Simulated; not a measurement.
Input for the program: R-SVWN5/def2-TZVPP on C2H6S (SMILES CCS), a point of a torsion scan.

Input:
```yaml
crystal:
  periodic: [false, false, false]
  atoms:
    - {symbol: C, position_ang: [-0.82167395, 0.47304799, 0.12171697]}
    - {symbol: C, position_ang: [0.11510760, -0.70322435, -0.07526419]}
    - {symbol: S, position_ang: [1.80719845, -0.33267825, 0.53927485]}
    - {symbol: H, position_ang: [-1.80361920, 0.23692617, -0.28381237]}
    - {symbol: H, position_ang: [-0.43471853, 1.35205443, -0.38789730]}
    - {symbol: H, position_ang: [-0.92770631, 0.70692553, 1.17905833]}
    - {symbol: H, position_ang: [-0.23554642, -1.59587873, 0.43689416]}
    - {symbol: H, position_ang: [0.23608832, -0.92453840, -1.13577616]}
    - {symbol: H, position_ang: [1.69825641, -0.96134485, 1.70601556]}
basis:
  gaussian:
    orbitals: def2-TZVPP
hamiltonian:
  xc: {name: SVWN5}
scf: {lower_state_search: off}
```

Output:

```
WARN dft: RAYON_NUM_THREADS=1 ignored (pool sized by the plan → 1); use --threads N
Functional definition: SVWN5
these checks for a lower state are left out or cut short: stability, starts, cluster_reference, orbital_swaps, neighbouring_geometries, increment
integrals: 0.09 GiB planned
998 factors; their error is unknown
mean field: 0.70 GiB planned
mean field evaluation 1: about -12938.2682 eV, gradient 7.2e1 eV
mean field evaluation 2: about -12911.6280 eV, gradient 1.2e2 eV
mean field evaluation 4: about -12950.1987 eV, gradient 1.0e1 eV
mean field evaluation 8: about -12950.4264 eV, gradient 1.3e-1 eV
mean field evaluation 16: about -12950.4041 eV, gradient 4.1e-4 eV
mean field -12950.40412531 eV, -475.9185735060 hartree, gradient 2.5e-6 eV, S^2 0.000000; 0 other end points of the search recorded, 0 dependent functions left out
reference -12950.40415923 eV, -475.9185747523 hartree; 17, 17 occupied and 171, 171 virtual orbitals, 998 factors
Total energy: -12950.40415923 eV, -475.9185747523 hartree
Checks for a lower state left out: stability, starts, cluster_reference, orbital_swaps, neighbouring_geometries, increment
```

Self-consistency was reached.

Cost: around 1.4 core-seconds (rough).
